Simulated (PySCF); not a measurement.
## The first ionisation energy along the noble gases

All values are computed (PySCF 2.14, energy differences of UHF-based or UKS calculations, no spin-orbit coupling). Values in eV. The last column holds reference values (NIST; (s) semi-empirical, (t) theoretical, else measured). Unmarked ones compare directly (S terms, centres of terms, or small fine structure); those marked * lie between the lowest fine-structure levels and include a spin-orbit shift.

```json
{"element": "He (aug-cc-pVQZ-DK, spin-free X2C)", "configurations": "1s2 → 1s1", "MP2 (valence)": "24.421", "CCSD (valence)": "24.564", "CCSD(T) (valence)": "24.564", "LDA": "24.304", "PBE0": "24.448", "r2SCAN": "24.622", "reference": "24.587"}
{"element": "Ne (aug-cc-pVQZ-DK, spin-free X2C)", "configurations": "[Ne] → [He] 2s2 2p5", "MP2 (valence)": "21.718", "CCSD (valence)": "21.440", "CCSD(T) (valence)": "21.515", "LDA": "22.173", "PBE0": "21.434", "r2SCAN": "21.467", "reference": "21.597"}
{"element": "Ar (aug-cc-pVQZ-DK, spin-free X2C)", "configurations": "[Ar] → [Ne] 3s2 3p5", "MP2 (valence)": "15.827", "CCSD (valence)": "15.659", "CCSD(T) (valence)": "15.721", "LDA": "15.975", "PBE0": "15.698", "r2SCAN": "15.740", "reference": "15.819"}
{"element": "Kr (aug-cc-pVQZ-DK, spin-free X2C)", "configurations": "[Kr] → [Ar] 3d10 4s2 4p5", "MP2 (valence)": "14.132", "CCSD (valence)": "14.030", "CCSD(T) (valence)": "14.085", "LDA": "14.326", "PBE0": "14.064", "r2SCAN": "14.139", "reference": "14.222"}
{"element": "Xe (aug-cc-pVQZ-DK3, spin-free X2C)", "configurations": "[Xe] → [Kr] 4d10 5s2 5p5", "MP2 (valence)": "12.408", "CCSD (valence)": "12.336", "CCSD(T) (valence)": "12.388", "LDA": "12.629", "PBE0": "12.396", "r2SCAN": "12.422", "reference": "12.565"}
{"element": "Rn (aug-cc-pVQZ-DK3, spin-free X2C)", "configurations": "[Rn] → [Xe] 4f14 5d10 6s2 6p5", "MP2 (valence)": "11.640", "CCSD (valence)": "11.596", "CCSD(T) (valence)": "11.646", "LDA": "n/a", "PBE0": "n/a", "r2SCAN": "n/a", "reference": "10.748 *"}
```

| method | elements | mean error (eV) | mean absolute error (eV) | largest error (eV) |
| --- | --- | --- | --- | --- |
| MP2 (valence) | 5 | -0.057 | 0.109 | -0.167 |
| CCSD (valence) | 5 | -0.152 | 0.152 | -0.229 |
| CCSD(T) (valence) | 5 | -0.103 | 0.103 | -0.177 |
| LDA | 5 | 0.124 | 0.237 | 0.577 |
| PBE0 | 5 | -0.150 | 0.150 | -0.169 |
| r2SCAN | 5 | -0.080 | 0.094 | -0.143 |

Errors include the incompleteness of the basis and the frozen core.

"Valence" correlates the outer s and p shells and, in groups 3 to 12 and the f block, the outer d or f shell, open or full, or the next shell where the ion has no valence electron left; the wider scheme adds the next inner shell.
